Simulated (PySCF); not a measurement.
Static response to an electric field

Species: C4H6NO (charge +1).
Structure used (GFN2-xTB), in Å, numbered top down from 1:
```xyz
12
C4H6NO angstrom
C     -2.379   -0.376    0.329
N     -1.086   -0.257   -0.116
C     -0.012   -0.171   -0.519
C      1.346    0.008   -0.838
C      2.146    0.623    0.353
O      1.680    0.915    1.398
H     -2.634   -1.432    0.442
H     -2.469    0.126    1.296
H     -3.060    0.089   -0.388
H      1.810   -0.949   -1.100
H      1.454    0.678   -1.699
H      3.204    0.746    0.081
```

Level: CAM-B3LYP/def2-SVPD (PySCF), static field, nuclei fixed, core orbitals frozen in the response. The polarisability tensor in these axes (au):

```
x   75.26  6.18 -6.32
y    6.18 38.62  2.88
z   -6.32  2.88 47.64
```

**Question.** Diagonalise the tensor; give its mean and Δα, where Δα² is half the sum of the squared differences of the eigenvalues.

**Answer.** Principal values 36.20, 47.91 and 77.41 au; mean 53.84 au = 7.98 Å³ = 8.88 × 10⁻⁴⁰ C²·m²/J; Δα = 36.78 au (68 % of the mean).

**Question.** Traceless (Buckingham) quadrupole moment about the centre of nuclear charge: eigenvalues?

**Answer.** -14.95, -11.08, 26.04 D·Å. The values depend on the origin, since the species is charged. The electronic extent ⟨r²⟩ about the same centre is 700 bohr², a root-mean-square distance of 2.11 Å for the 44 electrons.

**Question.** Give the principal axes and the span of the nuclei along them.

**Answer.** Largest value along (0.97, 0.14, -0.19), where the nuclei span 6.09 Å; middle along (0.13, 0.37, 0.92), 2.97 Å; least along (-0.20, 0.92, -0.34), 1.85 Å. The response follows the extents in order.

**Question.** Rayleigh depolarisation ratio (linearly polarised light, static tensor)?

**Answer.** ρ = 3Δα²/(45ᾱ² + 4Δα²) = 4057.4/(130450 + 5409.9) = 0.0299.

**Question.** Sum over states: ᾱ = Σ f/ω², ω in Eh. What share falls to these 8 lowest TDDFT singlets (eV, f)? 4.57, 0.0002; 5.89, 0.1069; 5.97, 0.0001; 7.29, 0.0002; 7.63, 0.0099; 7.69, 0.0004; 7.98, 0.0163; 9.08, 0.0004.

**Answer.** They add up to 2.62 au, 4.9 % of the 53.84 au; the largest single term is 2.28 au, from the state at 5.89 eV. Terms in order: 0.01, 2.28, 0.00, 0.00, 0.13, 0.01, 0.19, 0.00 au. Higher excitations give the rest. The strengths listed sum to 0.134.

The structure is a single GFN2-xTB conformer in the gas phase; no vibrational or solvent corrections.

Run time: the TDDFT CAM-B3LYP/def2-SVPD run behind this (12 atoms in its input) needed 23 s (wall time) on one thread (processor not recorded).
